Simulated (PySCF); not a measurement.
Bonds (- single, = double, # triple, : aromatic): C1=C2 1.323 Å, C2-P3 1.817 Å, P3-C4 1.857 Å. C1 carries H5, H6; C2 carries H7; P3 carries H8; C4 carries H9, H10, H11. H5 is cis to P3; H6 is trans to P3.

Theory: GIAO PBE0/pcSseg-1 shieldings, coordinates at the GFN2-xTB level, in PySCF 2.14.0 with density-fitted response routines (one conformer, no solvent model, non-relativistic Hamiltonian, fast rotation and ring inversion assumed for equivalent nuclei).

References, each an isolated molecule treated in the same way: 13C and 1H against TMS; H3PO4 for 31P.

```csv
atoms,nucleus,count,δ (ppm)
H9/H10/H11,1H,3,1.26
C4,13C,1,9.6
H8,1H,1,?
H5,1H,1,?
C2,13C,1,147.7
C1,13C,1,128.1
H6,1H,1,5.81
P3,31P,1,?
H7,1H,1,6.34
```

**Question.** Complete the table.

**Answer.** 
- H5: 5.97 ppm, hydrogen on a terminal =CH2 carbon; a vinylic proton, deshielded by the sp2 carbon and the C=C anisotropy
- H8: 3.94 ppm, hydrogen on a phosphorus bonded to 2 C
- P3: -80.8 ppm, phosphorus bonded to 2 C, H

Shifts are as computed. Against solution values, carbons near 30 ppm lie about +3 ppm off and those near 130 ppm about +5 ppm. Of 1211 compounds with measured shifts, 218 miss one by over three times the rms of a fit or turn the order of signals round; such compounds aren't used in these exercises. Experimental scales use liquid or dissolved standards, which lie at an offset from isolated H3PO4.

Run time: the PBE0/pcSseg-1 NMR shielding run behind this (11 atoms in its input) took 6.8 s of wall time on one thread (processor not recorded).
